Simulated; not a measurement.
**HNO: interaction energy of a dimer with the counterpoise correction from a Python script**

How strongly do two molecules of HNO bind, and how much of that is basis error? Aim: the interaction energy of a dimer with the counterpoise correction, for HNO, run from a script.

Computed with an electronic-structure code, driven from Python. Level of theory: PBE0/cc-pVDZ.

## Step 1: The structure

Bond lengths: N1–O2 1.193 Å, N1–H3 1.029 Å. Angles: O2–N1–H3 120.0°.

No structure file is read: the coordinates are typed or built in the script.

## Step 2: The script

dimer.py

```python
# -*- coding: utf-8 -*-
import logging
import sys

import dft

logging.basicConfig(stream=sys.stdout, format="%(levelname)s %(message)s")
log = logging.getLogger("calc")
log.setLevel(logging.INFO)

FIRST = [
    ("N", (-0.0708, 0.3665, 0.0)),
    ("O", (0.9982, -0.162, 0.0)),
    ("H", (-0.9274, -0.2045, 0.0)),
]
SECOND = [
    ("N", (-1.2957, 1.1103, -2.4779)),
    ("O", (-1.8932, 1.1769, -1.448)),
    ("H", (-1.4003, 1.8533, -3.1827)),
]

def energy(atoms, ghosts=()):
    molecule = dft.Crystal.molecule()
    for symbol, xyz in atoms:
        molecule = molecule.atom(symbol, xyz)
    calc = (
        molecule.calculation()
        .basis(gaussian="cc-pVDZ")
        .functional("pbe0")
    )
    deck = calc.input()
    if ghosts:
        deck = deck.set(dft.key.basis.gaussian.ghost_atoms, [{"symbol": s, "position_ang": list(xyz)} for s, xyz in ghosts])
    return dft.Session.from_dict(deck).plan().execute().report["free_energy_ev"]


def main():
    both = energy(FIRST + SECOND)
    alone = energy(FIRST) + energy(SECOND)
    ghosted = energy(FIRST, SECOND) + energy(SECOND, FIRST)
    log.info(f"dimer {both:.6f} eV")
    log.info(f"interaction, uncorrected   {23.060548 * (both - alone):8.3f} kcal/mol")
    log.info(f"interaction, counterpoise  {23.060548 * (both - ghosted):8.3f} kcal/mol")
    log.info(f"basis-set superposition    {23.060548 * (alone - ghosted):8.3f} kcal/mol")


if __name__ == "__main__":
    main()
```

## Step 3: The input behind the calls

The engine receives this input (first run):

```yaml
crystal:
  periodic: [false, false, false]
  atoms:
    - { symbol: "N", position_ang: [-0.0708, 0.3665, 0.0] }
    - { symbol: O, position_ang: [0.9982, -0.162, 0.0] }
    - { symbol: H, position_ang: [-0.9274, -0.2045, 0.0] }
    - { symbol: "N", position_ang: [-1.2957, 1.1103, -2.4779] }
    - { symbol: O, position_ang: [-1.8932, 1.1769, -1.448] }
    - { symbol: H, position_ang: [-1.4003, 1.8533, -3.1827] }
basis:
  gaussian:
    orbitals: cc-pVDZ
hamiltonian:
  xc: pbe0
```

## Step 4: The run

The run is started by

```bash
$ python dimer.py
```

The log of the run:

```text
INFO dimer -7093.074002 eV
INFO interaction, uncorrected     -0.992 kcal/mol
INFO interaction, counterpoise     0.762 kcal/mol
INFO basis-set superposition       1.754 kcal/mol
```

Run time: 3.6 s. Hardware: 1 thread of Arm Neoverse V2, shared host; peak memory 0.17 GiB.

## Step 5: What changed from run to run

The engine's inputs for some of the other runs:

Run 2, against run 1:

```diff
@@ -7,3 +6,0 @@
-    - { symbol: "N", position_ang: [-1.2957, 1.1103, -2.4779] }
-    - { symbol: O, position_ang: [-1.8932, 1.1769, -1.448] }
-    - { symbol: H, position_ang: [-1.4003, 1.8533, -3.1827] }
```

Run 3, against run 1:

```diff
@@ -4,3 +3,0 @@
-    - { symbol: "N", position_ang: [-0.0708, 0.3665, 0.0] }
-    - { symbol: O, position_ang: [0.9982, -0.162, 0.0] }
-    - { symbol: H, position_ang: [-0.9274, -0.2045, 0.0] }
```

Run 4, against run 1:

```diff
@@ -7,3 +6,0 @@
-    - { symbol: "N", position_ang: [-1.2957, 1.1103, -2.4779] }
-    - { symbol: O, position_ang: [-1.8932, 1.1769, -1.448] }
-    - { symbol: H, position_ang: [-1.4003, 1.8533, -3.1827] }
@@ -12,0 +10,4 @@
+    ghost_atoms:
+      - { symbol: "N", position_ang: [-1.2957, 1.1103, -2.4779] }
+      - { symbol: O, position_ang: [-1.8932, 1.1769, -1.448] }
+      - { symbol: H, position_ang: [-1.4003, 1.8533, -3.1827] }
```

Lines on the test bed's own set-up are left out of the output.

A comment line of the script is reworded here; the code is as run.

## Step 6: Run by run

From the records of these 5 runs:

| run | system | ghost atoms | energy (eV) | SCF cycles | CPU time (s) |
| --- | --- | --- | --- | --- | --- |
| 1 | H2N2O2 | not set | -7093.0740 | 18 | 1.1 |
| 2 | HNO | not set | -3546.5155 | 14 | 0.26 |
| 3 | HNO | not set | -3546.5155 | 14 | 0.27 |
| 4 | HNO | a list of 3 | -3546.5410 | 14 | 0.73 |
| 5 | HNO | a list of 3 | -3546.5661 | 14 | 0.8 |

Totals carry meaning only in balanced differences at one level of theory.

## Step 7: Summary of results

```
                        quantity            value
 interaction energy, uncorrected  -0.992 kcal/mol
interaction energy, counterpoise   0.762 kcal/mol
                   runs compared                5
```

In words: The counterpoise correction turns the binding into repulsion: what looked like attraction was the basis set's error. Uncorrected it is -0.992 kcal/mol, with the counterpoise correction 0.762 kcal/mol; the difference, 1.75 kcal/mol, is the superposition error. The sign changes with the correction, so this basis doesn't settle it. The dimer is a generated trial pose of unrelaxed monomers, not a minimum, so the figure is no binding energy, and the basis set is small. This level lacks the dispersion part of the attraction (electrostatics and induction are there), which can decide the sign where the interaction is weak.
